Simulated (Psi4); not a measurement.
# C2H3Cl (SMILES C=CCl) at B3LYP/6-31+G(d,p) (spherical functions, sweep point 5)

What is the vertical electron affinity of C2H3Cl at B3LYP/6-31+G** (spherical functions, sweep point 5)? 

The calculation is run with Psi4 1.11.

## (1) The molecule

C2H3Cl has 6 atoms, charge 0, and is taken as a singlet. SMILES: `C=CCl`. Geometry: relaxed at PBE0-D4/def2-TZVP.

Bond lengths: C1–C2 1.320 Å, C2–Cl3 1.721 Å, C1–H4 1.083 Å, C1–H5 1.083 Å, C2–H6 1.083 Å. Angles: C1–C2–Cl3 123.5°, C1–C2–H6 123.6°, Cl3–C2–H6 112.9°, C2–C1–H4 122.1°, C2–C1–H5 119.4°, H4–C1–H5 118.4°.

## (2) A single-point energy at B3LYP/6-31+G(d,p) (spherical functions, sweep point 5)

c2h3cl.py

```python
import psi4

psi4.set_memory('1600 MB')
psi4.set_num_threads(1)
psi4.core.set_output_file('output.dat', False)

m = psi4.geometry("""
0 1
C     -0.461860     0.202020    -0.539180
C      0.378470    -0.011560     0.455830
Cl     0.897380    -1.579540     0.939640
H     -0.883050    -0.607730    -1.121290
H     -0.744690     1.217510    -0.788270
H      0.813760     0.779300     1.053260
units angstrom
symmetry c1
""")

psi4.set_options({
    'basis': '6-31+G**',
    'puream': True,
    'scf_type': 'pk',
    'dft_radial_points': 99,
    'dft_spherical_points': 590,
})

result, w = psi4.energy('B3LYP', return_wfn=True)
print('E =', round(result, 9))
```

Command:

```sh
$ python c2h3cl.py
```

output.dat:

```text
[...]
  Running in c1 symmetry.
[...]
  Nuclear repulsion =   89.268856973997785
[...]
  Multiplicity = 1
[...]
  Nalpha       = 16
  Nbeta        = 16
[...]
    Number of basis functions: 73
[...]
   @RKS iter   1:  -537.89160659977438   -9.41980e-02   9.95388e-03 ADIIS/DIIS
[...]
   @RKS iter   9:  -538.19045683849095   -3.18607e-09   2.03028e-07 DIIS
[...]
    Orbital Energies [Eh]
    ---------------------
    Doubly Occupied:
       1A   -101.540748     2A    -10.253189     3A    -10.202934
       4A     -9.471721     5A     -7.234769     6A     -7.225434
       7A     -7.224847     8A     -0.886411     9A     -0.758810
      10A     -0.591493    11A     -0.496598    12A     -0.459020
      13A     -0.392896    14A     -0.375749    15A     -0.319925
      16A     -0.269800
[...]
  @RKS Final Energy:  -538.19045683849095
   => Energetics <=
    Nuclear Repulsion Energy =             89.2688569739977851
    One-Electron Energy =                -916.3886030960504741
    Two-Electron Energy =                 321.3506533214045930
    DFT Exchange-Correlation Energy =     -32.4213640378428138
    Empirical Dispersion Energy =           0.0000000000000000
    VV10 Nonlocal Energy =                  0.0000000000000000
    Total Energy =                       -538.1904568384909453
[...]
 Multipole Moments:
 ------------------------------------------------------------------------------------
     Multipole            Electronic (a.u.)      Nuclear  (a.u.)        Total (a.u.)
 ------------------------------------------------------------------------------------
 L = 1.  Multiply by 2.5417464519 to convert [e a0] to [Debye]
 Dipole X            :          2.2970160           -2.4890928           -0.1920768
 Dipole Y            :         -3.8074792            4.3255982            0.5181191
 Dipole Z            :          2.4266331           -2.6113827           -0.1847495
 Magnitude           :                                                    0.5826433
[...]
```

Standard output:

```text
E = -538.190456838
```

Wall time 11 s (1 thread of Intel Xeon at 2.70GHz, shared host); peak memory 0.91 GiB.

## (3) The doublet anion at the same level

run.py

```python
import psi4

psi4.set_memory(1600000000)
psi4.set_num_threads(1)
psi4.set_output_file('output.dat', False)

m = psi4.geometry("""
-1 2
C     -0.461860     0.202020    -0.539180
C      0.378470    -0.011560     0.455830
Cl     0.897380    -1.579540     0.939640
H     -0.883050    -0.607730    -1.121290
H     -0.744690     1.217510    -0.788270
H      0.813760     0.779300     1.053260
symmetry c1
""")

psi4.set_options({
    'basis': '6-31+G**',
    'reference': 'uks',
    'puream': True,
    'scf_type': 'pk',
    'dft_radial_points': 99,
    'dft_spherical_points': 590,
    'maxiter': 100,
})

E, wfn = psi4.energy('B3LYP', return_wfn=True)
print(f'B3LYP energy: {E:.10f} Eh')
```

Command:

```sh
$ python run.py
```

output.dat:

```text
[...]
  Running in c1 symmetry.
[...]
  Nuclear repulsion =   89.268856973997785
[...]
  Multiplicity = 2
[...]
  Nalpha       = 17
  Nbeta        = 16
[...]
    Number of basis functions: 73
[...]
   @UKS iter   1:  -537.51995048933816    2.77458e-01   1.38488e-02 DIIS/ADIIS
[...]
   @UKS iter  11:  -538.13725123084191   -6.86410e-08   6.65283e-07 DIIS
[...]
   @S^2 Observed:                7.519765166E-01
[...]
    Orbital Energies [Eh]
    ---------------------
    Alpha Occupied:
       1A   -101.351781     2A    -10.008685     3A     -9.970665
       4A     -9.282248     5A     -7.044334     6A     -7.036339
       7A     -7.036307     8A     -0.685858     9A     -0.540748
      10A     -0.379225    11A     -0.283891    12A     -0.242050
      13A     -0.183195    14A     -0.181585    15A     -0.132399
      16A     -0.067550    17A      0.120706
    Alpha Virtual:
      18A      0.151633    19A      0.165828    20A      0.168394
      21A      0.199462    22A      0.213349    23A      0.223603
      24A      0.233596    25A      0.245412    26A      0.258295
[...]
  @UKS Final Energy:  -538.13725123084191
   => Energetics <=
    Nuclear Repulsion Energy =             89.2688569739977851
    One-Electron Energy =                -922.9128554668193374
    Two-Electron Energy =                 328.0976095754417088
    DFT Exchange-Correlation Energy =     -32.5908623134621322
    Empirical Dispersion Energy =           0.0000000000000000
    VV10 Nonlocal Energy =                  0.0000000000000000
    Total Energy =                       -538.1372512308419118
[...]
 Multipole Moments:
 ------------------------------------------------------------------------------------
     Multipole            Electronic (a.u.)      Nuclear  (a.u.)        Total (a.u.)
 ------------------------------------------------------------------------------------
 L = 1.  Multiply by 2.5417464519 to convert [e a0] to [Debye]
 Dipole X            :          3.5722402           -2.4890928            1.0831474
 Dipole Y            :         -5.1128252            4.3255982           -0.7872270
 Dipole Z            :          3.8472862           -2.6113827            1.2359036
 Magnitude           :                                                    1.8221944
[...]
```

The script printed:

```text
B3LYP energy: -538.1372512308 Eh
```

Run time: 17 s. Hardware: 1 thread of Intel Xeon at 2.70GHz, shared host; peak memory 0.91 GiB.

## (4) Summary of results

At B3LYP/6-31+G** (spherical functions, sweep point 5):

| quantity | value |
| --- | --- |
| singlet C2H3Cl: total energy | -538.19046 Eh |
| singlet C2H3Cl: dipole moment | 1.48 D |
| singlet C2H3Cl: HOMO energy | -7.34 eV |
| singlet C2H3Cl: LUMO energy | -0.55 eV |
| singlet C2H3Cl: HOMO–LUMO gap | 6.79 eV |
| doublet anion: total energy | -538.13725 Eh |
| doublet anion: HOMO energy (highest over α and β) | 3.28 eV |
| doublet anion: LUMO energy (lowest over α and β) | 4.12 eV |
| doublet anion: ⟨S²⟩ | 0.752 |
| vertical electron affinity (to the doublet anion) | -1.448 eV |

In words: The anion lies 1.45 eV (33 kcal/mol) above the neutral: the electron isn't bound at this level, and such a value depends on the basis. The HOMO (doublet anion) lies at positive energy, 3.28 eV; only total energies tell whether the electron is bound.
